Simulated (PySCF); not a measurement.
A molecule or molecular ion has these computed properties:

| Property | Result |
|---|---|
| mean static polarisability (PBE0/def2-TZVPD, PySCF; gas phase, geometry PBE0-D3(BJ)/def2-TZVP) | 24.2 bohr³ |
| highest occupied level (PBE/def2-TZVPD, PySCF; gas phase, geometry ωB97X-D3(BJ)/def2-TZVP) | -16.17 eV |
| orbital gap (r2SCAN/def2-TZVPD, PySCF; gas phase, geometry ωB97X-D3(BJ)/def2-TZVP) | 5.48 eV |
| highest occupied level (r2SCAN/def2-TZVPD, PySCF; gas phase, geometry ωB97X-D3(BJ)/def2-TZVP) | -16.56 eV |
| highest occupied level (PBE0/def2-TZVPD, PySCF; gas phase, geometry PBE0-D3(BJ)/def2-TZVP) | -17.78 eV |
| mean static polarisability (PBE/def2-TZVPD, PySCF; gas phase, geometry ωB97X-D3(BJ)/def2-TZVP) | 25.2 bohr³ |
| orbital gap (PBE0/def2-TZVPD, PySCF; gas phase, geometry PBE0-D3(BJ)/def2-TZVP) | 7.55 eV |
| mean static polarisability (r2SCAN/def2-TZVPD, PySCF; gas phase, geometry ωB97X-D3(BJ)/def2-TZVP) | 24.4 bohr³ |
| orbital gap (PBE/def2-TZVPD, PySCF; gas phase, geometry ωB97X-D3(BJ)/def2-TZVP) | 4.89 eV |

Problem. Which substance is it?
A) F2 (SMILES FF)
B) Cl2Pb (SMILES [Cl][Pb][Cl])
C) BaCl2 (SMILES [Cl][Ba][Cl])
D) CClF2⁺, the cation (SMILES F[C+](F)Cl)

Solution. D, CClF2⁺, the cation (SMILES F[C+](F)Cl). Its positive charge pulls the occupied levels far down. The others differ: BaCl2 (SMILES [Cl][Ba][Cl]) has mean static polarisability 74.2 bohr³ (PBE/def2-TZVPD, PySCF; gas phase, geometry B3LYP-D3(BJ)/def2-TZVP) and mean static polarisability 69.7 bohr³ (r2SCAN/def2-TZVPD, PySCF; gas phase, geometry B3LYP-D3(BJ)/def2-TZVP); Cl2Pb (SMILES [Cl][Pb][Cl]) has mean static polarisability 76.2 bohr³ (PBE/def2-TZVPD, PySCF; gas phase, geometry B3LYP-D3(BJ)/def2-TZVP) and highest occupied level -7.12 eV (PBE/def2-TZVPD, PySCF; gas phase, geometry B3LYP-D3(BJ)/def2-TZVP); F2 (SMILES FF) has mean static polarisability 8.44 bohr³ (r2SCAN/def2-TZVPD, PySCF; gas phase, geometry B3LYP-D3(BJ)/def2-TZVPD) and highest occupied level -9.93 eV (r2SCAN/def2-TZVPD, PySCF; gas phase, geometry B3LYP-D3(BJ)/def2-TZVPD).
